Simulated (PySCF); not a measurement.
**Two-dimensional NMR puzzle**

Compound of formula C4H11P. Correlations simulated from computed shifts and the bond graph:

HSQC (one-bond C–H):
```
  δH    δC
1.66  23.2
1.23  14.5
```

COSY cross peaks (H two or three bonds apart, from the bond graph; peaks can be absent where the dihedral angle is near 90°):
```
  δH    δH
2.87  1.66
1.66  1.23
```

HMBC (two and three bonds, from the bond graph):
```
  δH          δC
2.87  23.2, 14.5
1.66  23.2, 14.5
1.23        23.2
```

One averaged value for each set of equivalent atoms, one conformer, relativity neglected, no solvent. NMR shieldings at PBE0/pcSseg-1/GIAO; geometry from GFN2-xTB; PySCF 2.14.

Scale: $^{1}$H (σref 31.72), $^{13}$C (σref 186.93) vs TMS (reference shieldings calculated alike).

Exchangeable hydrogens are left out of these lists.

Question: Assemble the structure.

Answer: `CCPCC`.

Structure with atom numbers: `[CH3:1][CH2:2][PH:3][CH2:4][CH3:5]`; H(Xn) means a hydrogen on atom n.

δC 23.2 is C2/C4, an sp3 CH2 bonded to P (δH 1.66). δC 14.5 is C1/C5, a methyl carbon (δH 1.23). COSY links 2.87–1.66, 1.66–1.23.

Shifts are as computed. Against solution values, carbons near 30 ppm lie about +3 ppm off and those near 130 ppm about +5 ppm. Of 1211 compounds with measured shifts, 218 miss one by over three times the rms of a fit or turn the order of signals round; such compounds aren't used in these exercises.

Cost: the PBE0/pcSseg-1 NMR shielding run behind this (16 atoms in its input) took 16 s of wall time on one thread (processor not recorded).
